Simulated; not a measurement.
The input, for the program:

```yaml
crystal:
  periodic: [false, false, false]
  atoms:
    - {symbol: C, position_ang: [0.000000, 0.000000, 0.000000]}
    - {symbol: Ga, position_ang: [0.000000, 0.000000, 4.404000]}
basis:
  gaussian: {orbitals: STO-3G}
magnetization: {spin_polarized: true, initial_magnetization: 1}
correlation: {method: bccd, electrons: valence, diis_vectors: 2}
accuracy: high
scf: {lower_state_search: light}
```

```sh
$ dft run in.yaml --threads 1 --pin off --events-out ev --progress --plain --max-ram 2393MiB
```

Log:

```
261 factors; integrals over basis functions are off by at most 4.6e-9 eV
mean field evaluation 1: about -52724.2897 eV, gradient 5.1e0 eV
mean field evaluation 2: about -52724.2998 eV, gradient 5.1e0 eV
mean field evaluation 4: about -52724.1712 eV, gradient 4.7e0 eV
mean field evaluation 8: about -52725.8344 eV, gradient 8.2e0 eV
mean field evaluation 16: about -52735.2805 eV, gradient 3.1e0 eV
mean field evaluation 32: about -52739.7519 eV, gradient 1.3e-3 eV
mean field evaluation 64: about -52739.7534 eV, gradient 7.8e-6 eV
mean field evaluation 96: about -52690.1617 eV, gradient 8.3e0 eV
mean field evaluation 128: about -52739.9689 eV, gradient 4.8e-4 eV
mean field evaluation 160: about -52739.9757 eV, gradient 1.7e-8 eV
...
mean field -52739.97572721 eV, -1938.1583595355 hartree, gradient 6.5e-11 eV, S^2 2.750009; 142 other end points of the search recorded, 0 dependent functions left out
determinant -52739.97572721 eV, -1938.1583595355 hartree, with singles and doubles -52740.90404001 eV, -1938.1924744017 hartree
determinant -52739.97456220 eV, -1938.1583167222 hartree, with singles and doubles -52740.91845539 eV, -1938.1930041571 hartree
determinant -52739.97453710 eV, -1938.1583157996 hartree, with singles and doubles -52740.91843174 eV, -1938.1930032880 hartree
determinant -52739.96818445 eV, -1938.1580823441 hartree, with singles and doubles -52740.93752572 eV, -1938.1937049787 hartree
determinant -52739.96816586 eV, -1938.1580816612 hartree, with singles and doubles -52740.93755350 eV, -1938.1937059996 hartree
determinant -52739.96536049 eV, -1938.1579785656 hartree, with singles and doubles -52740.92564654 eV, -1938.1932684270 hartree
determinant -52739.95772764 eV, -1938.1576980633 hartree, with singles and doubles -52740.89820778 eV, -1938.1922600711 hartree
determinant -52739.75337737 eV, -1938.1501883296 hartree, with singles and doubles -52740.67732501 eV, -1938.1841427790 hartree
determinant -52739.75224455 eV, -1938.1501466991 hartree, with singles and doubles -52740.68394875 eV, -1938.1843861971 hartree
determinant -52739.75221973 eV, -1938.1501457871 hartree, with singles and doubles -52740.68392462 eV, -1938.1843853104 hartree
determinant -52739.74588812 eV, -1938.1499131048 hartree, with singles and doubles -52740.68780622 eV, -1938.1845279565 hartree
determinant -52739.74586943 eV, -1938.1499124180 hartree, with singles and doubles -52740.68780179 eV, -1938.1845277936 hartree
determinant -52739.74306594 eV, -1938.1498093917 hartree, with singles and doubles -52740.68208093 eV, -1938.1843175560 hartree
determinant -52739.73537852 eV, -1938.1495268840 hartree, with singles and doubles -52740.66655763 eV, -1938.1837470852 hartree
determinant -52739.67145166 eV, -1938.1471776154 hartree, with singles and doubles -52740.60186374 eV, -1938.1813696285 hartree
determinant -52739.67129498 eV, -1938.1471718572 hartree, with singles and doubles -52740.60174532 eV, -1938.1813652765 hartree
determinant -52739.67064840 eV, -1938.1471480960 hartree, with singles and doubles -52740.60753738 eV, -1938.1815781309 hartree
determinant -52739.66965813 eV, -1938.1471117042 hartree, with singles and doubles -52740.60782303 eV, -1938.1815886285 hartree
determinant -52739.66341572 eV, -1938.1468822997 hartree, with singles and doubles -52740.60995456 eV, -1938.1816669605 hartree
determinant -52739.66292773 eV, -1938.1468643666 hartree, with singles and doubles -52740.60978600 eV, -1938.1816607663 hartree
...
determinant -52739.57019076 eV, -1938.1434563460 hartree, with singles and doubles -52740.51794921 eV, -1938.1782858265 hartree
determinant -52739.56302833 eV, -1938.1431931315 hartree, with no singles and doubles
determinant -52739.55991296 eV, -1938.1430786437 hartree, with no singles and doubles
determinant -52739.55157669 eV, -1938.1427722913 hartree, with singles and doubles -52740.50297446 eV, -1938.1777355144 hartree
determinant -52739.54036275 eV, -1938.1423601866 hartree, with singles and doubles -52740.65224274 eV, -1938.1832210228 hartree
determinant -52739.54020450 eV, -1938.1423543710 hartree, with no singles and doubles
determinant -52739.53953976 eV, -1938.1423299423 hartree, with no singles and doubles
determinant -52739.53235642 eV, -1938.1420659593 hartree, with no singles and doubles
determinant -52739.53182090 eV, -1938.1420462796 hartree, with no singles and doubles
determinant -52739.52922880 eV, -1938.1419510215 hartree, with no singles and doubles
determinant -52739.52885231 eV, -1938.1419371857 hartree, with no singles and doubles
determinant -52739.46969195 eV, -1938.1397630826 hartree, with no singles and doubles
determinant -52739.46124846 eV, -1938.1394527900 hartree, with no singles and doubles
determinant -52739.45813202 eV, -1938.1393382630 hartree, with no singles and doubles
determinant -52739.21473610 eV, -1938.1303936280 hartree, with no singles and doubles
determinant -52739.21469743 eV, -1938.1303922068 hartree, with no singles and doubles
determinant -52739.21457423 eV, -1938.1303876795 hartree, with singles and doubles -52740.89335302 eV, -1938.1920816620 hartree
determinant -52739.21312670 eV, -1938.1303344835 hartree, with singles and doubles -52740.89180666 eV, -1938.1920248344 hartree
determinant -52739.20737446 eV, -1938.1301230927 hartree, with singles and doubles -52740.88462045 eV, -1938.1917607458 hartree
determinant -52739.20530653 eV, -1938.1300470978 hartree, with singles and doubles -52740.89830177 eV, -1938.1922635254 hartree
determinant -52739.19926535 eV, -1938.1298250886 hartree, with singles and doubles -52740.89099686 eV, -1938.1919950745 hartree
determinant -52739.19638116 eV, -1938.1297190966 hartree, with singles and doubles -52740.88867452 eV, -1938.1919097303 hartree
determinant -52739.19331069 eV, -1938.1296062587 hartree, with no singles and doubles
determinant -52739.19049619 eV, -1938.1295028277 hartree, with singles and doubles -52740.88839514 eV, -1938.1918994632 hartree
determinant -52739.18817191 eV, -1938.1294174120 hartree, with singles and doubles -52740.88394689 eV, -1938.1917359930 hartree
determinant -52738.76777244 eV, -1938.1139680166 hartree, with singles and doubles -52740.90741247 eV, -1938.1925983371 hartree
determinant -52738.76681280 eV, -1938.1139327504 hartree, with singles and doubles -52740.90805935 eV, -1938.1926221097 hartree
determinant -52738.76572770 eV, -1938.1138928737 hartree, with singles and doubles -52740.90706155 eV, -1938.1925854412 hartree
determinant -52738.76564968 eV, -1938.1138900065 hartree, with singles and doubles -52740.90714188 eV, -1938.1925883931 hartree
determinant -52738.75984419 eV, -1938.1136766587 hartree, with singles and doubles -52740.89254202 eV, -1938.1920518582 hartree
determinant -52738.75982534 eV, -1938.1136759659 hartree, with no singles and doubles
determinant -52738.75693782 eV, -1938.1135698514 hartree, with no singles and doubles
determinant -52738.75324462 eV, -1938.1134341290 hartree, with no singles and doubles
determinant -52738.75043162 eV, -1938.1133307529 hartree, with no singles and doubles
determinant -52738.74818636 eV, -1938.1132482412 hartree, with singles and doubles -52740.89317063 eV, -1938.1920749594 hartree
determinant -52738.22831815 eV, -1938.0941434371 hartree, with no singles and doubles
determinant -52738.22825564 eV, -1938.0941411399 hartree, with no singles and doubles
determinant -52738.22823248 eV, -1938.0941402886 hartree, with singles and doubles -52740.89155959 eV, -1938.1920157547 hartree
determinant -52738.22819669 eV, -1938.0941389734 hartree, with no singles and doubles
10 core orbitals not correlated: weight in the atoms' cores, before any rotation towards them, 0.999 or more for the frozen orbitals, at most 0.001 for the correlated occupied ones
reference -52739.97572721 eV, -1938.1583595355 hartree; 9, 8 occupied and 4, 5 virtual orbitals, 261 factors
second order -0.45960589 eV of doubles, -0.00000000 eV of singles
...
the amplitudes didn't converge, or were refused; trying again from first-order amplitudes
...
cycle 290  -0.97737939 eV  change   -1.5e-8 eV  update   2.1e-8
cycle 291  -0.97737941 eV  change   -1.6e-8 eV  update   2.0e-8
cycle 292  -0.97737942 eV  change   -1.4e-8 eV  update   2.0e-8
cycle 293  -0.97737944 eV  change   -2.1e-8 eV  update   2.0e-8
cycle 294  -0.97737946 eV  change   -2.1e-8 eV  update   1.9e-8
cycle 295  -0.97737948 eV  change   -1.9e-8 eV  update   1.9e-8
cycle 296  -0.97737951 eV  change   -2.2e-8 eV  update   1.9e-8
cycle 297  -0.97737953 eV  change   -2.3e-8 eV  update   1.8e-8
cycle 298  -0.97737955 eV  change   -2.1e-8 eV  update   1.8e-8
cycle 299  -0.97737957 eV  change   -2.4e-8 eV  update   1.8e-8
Error: not converged in 300 cycles: update norm 1.748e-8, energy change -2.366e-8 eV, smallest ratio of the change in the update to the step in singles and doubles: 2.3e-2
```

The run gave no result to rely on (not converged).

Ran on 1 thread of Arm Neoverse V2, shared host: 65 s wall, 0.2 GiB peak host memory.
